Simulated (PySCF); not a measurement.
# singlet SiH2OF+ at 3 levels

Aim: a comparison of 3 runs (B2PLYP/STO-3G, M06-2X/STO-3G, NEVPT2(2,2)/STO-3G) of singlet SiH2OF+. The job is set up through a Python script.

The results are computed with PySCF 2.14.0.

4 further runs of the same task are left out: 1 that didn't finish, 3 set aside as unsound or not needed.

### 1 The system as given

SiH2OF+: 5 atoms, total charge +1, spin state singlet. SMILES of the parent species: `O[SiH]F`. The shape is that of a PBE0-D4/def2-TZVP optimisation. This is one conformer, not always the lowest. That shape belongs to the parent species and isn't relaxed for this state.

Bond lengths: O1–Si2 1.636 Å, Si2–F3 1.603 Å, O1–H4 0.959 Å, Si2–H5 1.490 Å. Angles: O1–Si2–F3 110.5°, O1–Si2–H5 105.3°, F3–Si2–H5 107.6°, Si2–O1–H4 119.2°.

### 2 A single-point energy at B2PLYP/STO-3G (run 1)

job.py

```python
from pyscf import gto, dft, mp

system = gto.Mole()
system.atom = '''
O       -0.615200      -0.884600      -0.276300
Si       0.283900       0.245700       0.493100
F        0.207000       1.646500      -0.283100
H       -1.564500      -0.765100      -0.338000
H        1.688800      -0.242600       0.404400
'''
system.charge = 1
system.spin = 0
system.verbose = 3
system.max_memory = 1860
system.basis = 'sto-3g'
system.build()

mf = dft.RKS(system)
mf.xc = '0.53*HF + 0.47*B88, 0.73*LYP'
mf.conv_tol = 1e-10
mf.grids.level = 5
mf.kernel()
if not mf.converged:
    mf = mf.newton().run(mf.mo_coeff, mf.mo_occ)

pt = mp.MP2(mf, frozen=7).run()
e_final = mf.e_tot + 0.27 * pt.e_corr
print('PT2 part  %.8f' % (0.27 * pt.e_corr))
print(f'total energy: {e_final:.8f} hartree')
```

On the command line:

```console
$ OMP_NUM_THREADS=1 python job.py
```

The log of the run:

```text
converged SCF energy = -459.269795249323
E(RMP2) = -459.457846585784  E_corr = -0.188051336460786
E(SCS-RMP2) = -459.463015851261  E_corr = -0.193220601938127
PT2 part  -0.05077386
total energy: -459.32056911 hartree
```

Wall time 3.3 s (1 thread of Arm Neoverse V1, shared host); peak memory 0.21 GiB.

### 3 The energy at M06-2X/STO-3G (run 2)

input.xyz

```xyz
5

O     -0.615200    -0.884600    -0.276300
Si     0.283900     0.245700     0.493100
F      0.207000     1.646500    -0.283100
H     -1.564500    -0.765100    -0.338000
H      1.688800    -0.242600     0.404400
```

job.py

```python
from pyscf import gto, dft

system = gto.Mole()
system.atom = 'input.xyz'
system.charge = 1
system.verbose = 3
system.spin = 0
system.max_memory = 1860
system.basis = 'sto-3g'
system.build()

mf = dft.RKS(system)
mf.xc = 'm06-2x'
mf.conv_tol = 1e-10
mf.grids.level = 5
mf.kernel()
if not mf.converged:
    mf = mf.newton().run(mf.mo_coeff, mf.mo_occ)

etot = mf.e_tot
print('E(%s) = %.9f' % ('M06-2X', etot))
```

On the command line:

```console
$ OMP_NUM_THREADS=1 python job.py
```

The log of the run:

```text
converged SCF energy = -459.659964068124
E(M06-2X) = -459.659964068
```

Run time: 5.1 s. Hardware: 1 thread of Arm Neoverse V1, shared host; peak memory 0.21 GiB.

### 4 A single-point energy at NEVPT2(2,2)/STO-3G (run 3)

calc.py

```python
import numpy
from pyscf import gto, scf, mp, mcscf, mrpt

system = gto.M(
    atom=[
    ('O', (-0.615200, -0.884600, -0.276300)),
    ('Si', (0.283900, 0.245700, 0.493100)),
    ('F', (0.207000, 1.646500, -0.283100)),
    ('H', (-1.564500, -0.765100, -0.338000)),
    ('H', (1.688800, -0.242600, 0.404400)),
],
    basis='sto-3g',
    verbose=3,
    charge=1,
    max_memory=1860,
)

mf = scf.RHF(system)
mf.conv_tol = 1e-10
mf.kernel()
if not mf.converged:
    mf = mf.newton().run(mf.mo_coeff, mf.mo_occ)

pt = mp.MP2(scf.addons.convert_to_uhf(mf)).run()
noons, natorbs = mcscf.addons.make_natural_orbitals(pt)
print('natural occupations', numpy.round(noons[:40], 4))
cas = mcscf.CASSCF(mf, 2, 2)
cas.fix_spin_(ss=0.0)
cas.natorb = True
cas.kernel(natorbs)
e_pt2 = mrpt.NEVPT(cas).kernel()
etot = cas.e_tot + e_pt2
print(f'total energy: {etot:.8f} hartree')
```

On the command line:

```console
$ OMP_NUM_THREADS=1 python calc.py
```

The log of the run:

```text
converged SCF energy = -458.409396683275
E(UMP2) = -458.534023268465  E_corr = -0.124626585189218
E(SCS-UMP2) = -458.538771059705  E_corr = -0.129374376429731
natural occupations [2.     2.     2.     1.9999 1.9998 1.9998 1.9998 1.9993 1.9969 1.9957
 1.9919 1.987  1.9839 1.9794 1.971  1.9584 0.0616 0.0258 0.0212 0.0159
 0.0126]
CASSCF energy = -458.441094028288
CASCI E = -458.441094028288  E(CI) = -2.07190037082256  S^2 = 0.0000000
Sr    (-1)',   E = -0.00000000342881
Si    (+1)',   E = 0.00000000002438
Sijrs (0)  ,   E = -0.05579121302725
Sijr  (+1) ,   E = -0.01359065970796
Srsi  (-1) ,   E = -0.00198541228154
Srs   (-2) ,   E = -0.00019483530720
Sij   (+2) ,   E = -0.00175219248208
Sir   (0)' ,   E = -0.02101691405883
Nevpt2 Energy = -0.094331230269287
total energy: -458.53542526 hartree
```

Wall time 1.1 s (1 thread of Arm Neoverse V1, shared host); peak memory 0.12 GiB.

### 5 Overview of the runs

```
run               level  frozen core orbitals  integration grid  energy (Eh)  HOMO energy (eV)  LUMO energy (eV)  HOMO–LUMO gap (eV)  wall time
  1       B2PLYP/STO-3G                     7                 5  -459.320569            -15.69             -7.32                8.37      3.3 s
  2       M06-2X/STO-3G                     –                 5  -459.659964            -15.73             -7.68                8.05      5.1 s
  3  NEVPT2(2,2)/STO-3G                     –                 –  -458.535425            -18.47             -5.02               13.44      1.1 s
```

### 6 Summary of results

| quantity | value |
| --- | --- |
| run 3: total energy | -458.53543 Eh |
| run 3: HOMO energy (Hartree–Fock orbitals) | -18.47 eV |
| run 3: LUMO energy (Hartree–Fock orbitals) | -5.02 eV |
| run 3: HOMO–LUMO gap (Hartree–Fock orbitals) | 13.44 eV |

Totals of different functionals can't be ranked against each other. In runs 1, 2, 3 the basis is minimal, so the values are rough. All runs together took 9.5 s, the longest 5.1 s.
